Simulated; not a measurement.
Program: an electronic-structure code.

The input (input.yaml):

```yaml
crystal:
  periodic: [false, false, false]
  atoms:
    - { symbol: Si, position_ang: [0.0, 0.0, 0.0] }
    - { symbol: C, position_ang: [0.0, 0.0, 2.22] }
    - { symbol: H, position_ang: [-0.9996, -0.3092, 2.5905] }
    - { symbol: H, position_ang: [0.7676, -0.7111, 2.5905] }
    - { symbol: H, position_ang: [0.232, 1.0203, 2.5905] }
    - { symbol: H, position_ang: [1.3768, 0.0, -0.4862] }
    - { symbol: H, position_ang: [-0.6877, 1.1914, -0.4862] }
    - { symbol: H, position_ang: [-0.6877, -1.1914, -0.4862] }
    - { symbol: H, position_ang: [-1.6424, 0.3033, 0.555] }
    - { symbol: H, position_ang: [-1.3244, 0.2446, 1.5118] }
magnetization:
  spin_polarized: true
  initial_magnetization: 1
basis:
  gaussian: { orbitals: def2-SVP }
hamiltonian:
  xc: pbe0
neb:
  order_check: false
  images: 5
  f_tol: 0.05
  max_iterations: 8
  final_atoms:
    - { symbol: Si, position_ang: [0.0, 0.0, 0.0] }
    - { symbol: C, position_ang: [0.0, 0.0, 2.22] }
    - { symbol: H, position_ang: [-0.9996, -0.3092, 2.5905] }
    - { symbol: H, position_ang: [0.7676, -0.7111, 2.5905] }
    - { symbol: H, position_ang: [0.232, 1.0203, 2.5905] }
    - { symbol: H, position_ang: [1.3768, 0.0, -0.4862] }
    - { symbol: H, position_ang: [-0.6877, 1.1914, -0.4862] }
    - { symbol: H, position_ang: [-0.6877, -1.1914, -0.4862] }
    - { symbol: H, position_ang: [-1.6424, 0.3033, 0.555] }
    - { symbol: H, position_ang: [-1.3244, 0.2446, 1.5118] }
  initial_path:
    images:
      - { positions_ang: [[0.0, 0.0, 0.0], [0.0, 0.0, 2.22], [-0.9996, -0.3092, 2.5905], [0.7676, -0.7111, 2.5905], [0.232, 1.0203, 2.5905], [1.3768, 0.0, -0.4862], [-0.6877, 1.1914, -0.4862], [-0.6877, -1.1914, -0.4862], [-1.6424, 0.3033, 0.555], [-1.3244, 0.2446, 1.5118]] }
      - { positions_ang: [[0.0, 0.0, 0.0], [0.0, 0.0, 2.22], [-0.9996, -0.3092, 2.5905], [0.7676, -0.7111, 2.5905], [0.232, 1.0203, 2.5905], [1.3768, 0.0, -0.4862], [-0.6877, 1.1914, -0.4862], [-0.6877, -1.1914, -0.4862], [-1.6424, 0.3033, 0.555], [-1.3244, 0.2446, 1.5118]] }
      - { positions_ang: [[0.0, 0.0, 0.0], [0.0, 0.0, 2.22], [-0.9996, -0.3092, 2.5905], [0.7676, -0.7111, 2.5905], [0.232, 1.0203, 2.5905], [1.3768, 0.0, -0.4862], [-0.6877, 1.1914, -0.4862], [-0.6877, -1.1914, -0.4862], [-1.6424, 0.3033, 0.555], [-1.3244, 0.2446, 1.5118]] }
      - { positions_ang: [[0.0, 0.0, 0.0], [0.0, 0.0, 2.22], [-0.9996, -0.3092, 2.5905], [0.7676, -0.7111, 2.5905], [0.232, 1.0203, 2.5905], [1.3768, 0.0, -0.4862], [-0.6877, 1.1914, -0.4862], [-0.6877, -1.1914, -0.4862], [-1.6424, 0.3033, 0.555], [-1.3244, 0.2446, 1.5118]] }
      - { positions_ang: [[0.0, 0.0, 0.0], [0.0, 0.0, 2.22], [-0.9996, -0.3092, 2.5905], [0.7676, -0.7111, 2.5905], [0.232, 1.0203, 2.5905], [1.3768, 0.0, -0.4862], [-0.6877, 1.1914, -0.4862], [-0.6877, -1.1914, -0.4862], [-1.6424, 0.3033, 0.555], [-1.3244, 0.2446, 1.5118]] }
      - { positions_ang: [[0.0, 0.0, 0.0], [0.0, 0.0, 2.22], [-0.9996, -0.3092, 2.5905], [0.7676, -0.7111, 2.5905], [0.232, 1.0203, 2.5905], [1.3768, 0.0, -0.4862], [-0.6877, 1.1914, -0.4862], [-0.6877, -1.1914, -0.4862], [-1.6424, 0.3033, 0.555], [-1.3244, 0.2446, 1.5118]] }
      - { positions_ang: [[0.0, 0.0, 0.0], [0.0, 0.0, 2.22], [-0.9996, -0.3092, 2.5905], [0.7676, -0.7111, 2.5905], [0.232, 1.0203, 2.5905], [1.3768, 0.0, -0.4862], [-0.6877, 1.1914, -0.4862], [-0.6877, -1.1914, -0.4862], [-1.6424, 0.3033, 0.555], [-1.3244, 0.2446, 1.5118]] }
```

Run as:

```bash
$ dft run input.yaml --threads 1 --pin off --max-ram 2048MiB --backend cpu --events-out ev --progress --plain --runs-dir out
```

Question: What does the program answer?

Answer: The input was rejected before any iteration.

```
Error: invalid value for `neb.final_atoms`: is identical to crystal.atoms — the two endpoints must differ for a path to exist
```

The PBE0/def2-SVP path search behind this (10 atoms in its input) lasted 0.02 s of wall time on one thread of Arm Neoverse V2. The host was shared, so the time is rough. The program was a development build.
